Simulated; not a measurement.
**SiO$_{2}$, first-principles data**

SiO₂:
```
CELL_PARAMETERS angstrom
      4.07117     0.00000     0.00000
      0.00000     5.02952     0.00000
      0.00000     0.00000     4.48259
ATOMIC_POSITIONS crystal
  Si 0.50000 0.34815 0.75000
  Si 0.50000 0.65185 0.25000
  Si 0.00000 0.15185 0.25000
  Si 0.00000 0.84815 0.75000
  O  0.26884 0.61795 0.58039
  O  0.73116 0.38205 0.41961
  O  0.23116 0.88205 0.08039
  O  0.76884 0.11795 0.91961
  O  0.76884 0.88205 0.41961
  O  0.23116 0.11795 0.58039
  O  0.73116 0.61795 0.91961
  O  0.26884 0.38205 0.08039
```

Space group Pbcn (No. 60); conventional cell a = 4.0712 Å, b = 5.0295 Å, c = 4.4826 Å, α = 90.00°, β = 90.00°, γ = 90.00°.

Method: the unnamed program at the r²SCAN level (PAW). Geometry: relaxed at this level of theory. Other levels are named where they apply.

**Cell and energy**

* **Volume per atom**: 7.65 Å³
* **Density**: 4.35 g/cm³
* **Formation energy from the elements (no fitted shifts)**: -2.79 eV/atom

**Electronic structure**

Band gap: 6.77 eV (direct)
Valence-band maximum: at Γ
Conduction-band minimum: at Γ
Electron effective mass: 0.39, 0.43, 0.43 mₑ (principal values)
Hole effective mass: 0.40, 3.9, 4.9 mₑ (principal values)
HSE06 gap on the r²SCAN cell: 7.87 eV

**Mechanics**

Bulk modulus (Birch–Murnaghan fit): 327 GPa
Pressure derivative B′: 4.3
Elastic constants (relaxed ions, GPa): C11 = 579, C22 = 626, C33 = 702, C12 = 182, C13 = 176, C23 = 177, C44 = 220, C55 = 247, C66 = 266
Mechanical stability: stable (all eigenvalues of C positive)
Hill bulk and shear moduli: 330 and 237 GPa
Young's modulus: 574 GPa
Poisson's ratio: 0.21
Debye temperature from the elastic constants: 1230 K

**Dielectric response**

Electronic dielectric constant ε∞ (DFPT): 3.24 (xx), 3.33 (yy), 3.37 (zz)
Static dielectric constant ε0 (ions relaxed, cell fixed): 10.5 (xx), 11.6 (yy), 10.1 (zz)
Born charges (a third of the trace): Si +3.96, O -1.98 e

**Phonons**

Highest zone-centre frequency (without LO–TO term): 934 cm⁻¹
Zone-centre stability: no imaginary mode at Γ

**Charges**

* **Bader charges**: Si +3.35, O -1.67 e

Measured values beside these (the calculation is for a static lattice, so differences also hold thermal and zero-point effects unless the basis says static lattice):

| quantity | measured | r²SCAN | basis and source |
|---|---|---|---|
| V (Å³/atom) | 7.57 | 7.65 | room temperature; 300 K; as given in Stixrude, Lithgow-Bertelloni (2024), HeFESTo parameters 010123, as shipped in burnman 2.1.0 |

The first step of the workflow began from a Materials Project structure, measured or hypothetical; the Crystallography Open Database copy checked does not list it. It is not the phase usual at ambient conditions (space group No. 92, 152, 154). The cell was relaxed with r²SCAN under the symmetry of its start. The references are the lowest solids computed at this level, not always the standard phases (solids in place of the gases).

Potentials: the earlier of the program's two PAW sets. The files were generated under PBE; for other functionals the program regenerates the frozen cores, and for LDA and PBEsol the local potential too.
